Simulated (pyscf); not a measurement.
## Four-centre exchange: `[NH2][AlH2]` + `[NH3]` → `[NH2][AlH][NH2]` + `[H][H]`

Gas phase, singlet surface, charge 0. Bonds broken: Al2–H5, N7–H8. Bonds formed: Al2–N7, H5–H8. Structures and frequencies: ωB97X-D3(BJ)/def2-SVP in PySCF.

Transition state (Å):

```xyz
10

N     -2.2591    -0.9005     0.3844
Al    -1.1920     0.5178     0.2054
H     -2.1033    -1.8248    -0.0033
H     -3.2111    -0.8392     0.7307
H     -0.9416     1.0522    -1.5486
H     -1.4536     1.8461     1.0266
N      0.6465     0.1231    -0.1664
H     -0.0407     0.7122    -1.2132
H      1.4062     0.6358     0.2794
H      0.9576    -0.8274    -0.3631
```

One imaginary mode, 1320i cm⁻¹; descent along it reached the two sides named, in the forms told below.

| bond | change | reactant side (Å) | saddle | product side |
|---|---|---|---|---|
| Al2–H5 | breaks | 1.606 | 1.851 | 4.0 |
| N7–H8 | breaks | 1.021 | 1.384 | 2.6 |
| Al2–N7 | forms | 2.090 | 1.917 | 1.781 |
| H5–H8 | forms | 2.9 | 1.020 | 0.762 |

Electronic energies relative to the separated reactants (kJ/mol):

| level | barrier | reaction energy | reverse barrier |
|---|---|---|---|
| ωB97X-D3(BJ)/def2-TZVP | 24.3 | -69.1 | 93.4 |
| PBE/def2-TZVP | 13.3 | -61.6 | 74.9 |
| r²SCAN/def2-TZVP | 9.2 | -72.0 | 81.2 |
| B3LYP-D3(BJ)/def2-TZVP | 25.4 | -67.8 | 93.3 |
| PBE0-D3(BJ)/def2-TZVP | 15.6 | -63.0 | 78.6 |
| M06-2X/def2-TZVP | 20.4 | -82.3 | 102.7 |
| ωB97M-D3(BJ)/def2-TZVP | 29.7 | -65.6 | 95.3 |
| HF/def2-TZVP | 86.9 | -54.6 | 141.5 |

With ωB97M-D3(BJ)/def2-TZVP energies and thermal terms (ideal gas, 1 atm, RRHO with modes under 100 cm⁻¹ raised to 100, one conformer, R ln 2 for chiral ones without a mode under 150 cm⁻¹), in kJ/mol:

```
T (K)   ΔH‡    ΔG‡     ΔH     ΔG
-----  ----  -----  -----  -----
298    21.9   61.3  -77.2  -70.5
600    23.5  100.7  -71.1  -66.1
900    26.9  138.6  -66.5  -64.7
1200   30.6  175.3  -63.4  -64.6
```

On the reactant side the descent ends in an adduct with a Al–N contact, 108.1 kJ/mol under the separated species and 132.4 kJ/mol under the saddle at ωB97X-D3(BJ)/def2-TZVP. What is counted as formed (Al–N) is already present as a longer contact in the reactant adduct; forming that adduct is a step of its own. At the saddle there is also a short Al–H contact that neither side keeps. A lower path only exchanges the two nitrogens: NH₃ passes a hydrogen to the NH₂ group and takes its place on Al, which gives back H₂N–AlH₂ + NH₃, the same species as at the start (highest point, the separated species, at 0.0 kJ/mol at ωB97M-D3(BJ)/def2-TZVP, against +29.7 kJ/mol here). One saddle was located; it need not be the lowest between these sides.
